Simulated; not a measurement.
We consider rhombohedral A7-type As in a cell strongly expanded along the stacking axis (hexagonal c = 15.23 Å, 28.3 Å³ per atom), with its layers much farther apart than in real grey arsenic, described by r²SCANh (PAW).

Run with plane-wave cutoff 500 eV, 12×12×12 k mesh, Fermi–Dirac smearing 0.05 eV, scalar-relativistic PAW data made under PBE.

Cell (a hypothetical, expanded structure):

```cif
data_As2
_chemical_formula_sum 'As2'
_space_group_name_H-M_alt 'P 1'
_space_group_IT_number 1
_cell_length_a 5.48250
_cell_length_b 5.48250
_cell_length_c 5.48250
_cell_angle_alpha 38.208
_cell_angle_beta 38.208
_cell_angle_gamma 38.208
loop_
_space_group_symop_operation_xyz
  'x, y, z'
loop_
_atom_site_label
_atom_site_type_symbol
_atom_site_fract_x
_atom_site_fract_y
_atom_site_fract_z
_atom_site_occupancy
As1 As 0.21149 0.21149 0.21149 1
As2 As 0.78851 0.78851 0.78851 1
```

Q: Give the computed band gap.

A: 
* **band gap**: 1.01 eV (on the SCF k mesh)

Note: this gap belongs to the expanded cell of nearly separate layers, not to real grey arsenic, which is a semimetal; cell and atoms aren't relaxed at this level (largest force 0.12 eV/Å, pressure -0.5 GPa).

Spin–orbit coupling is not included.

Computed values are for the static lattice.

The result took about 18 core-minutes (a rough figure).

The program is an electronic-structure code.
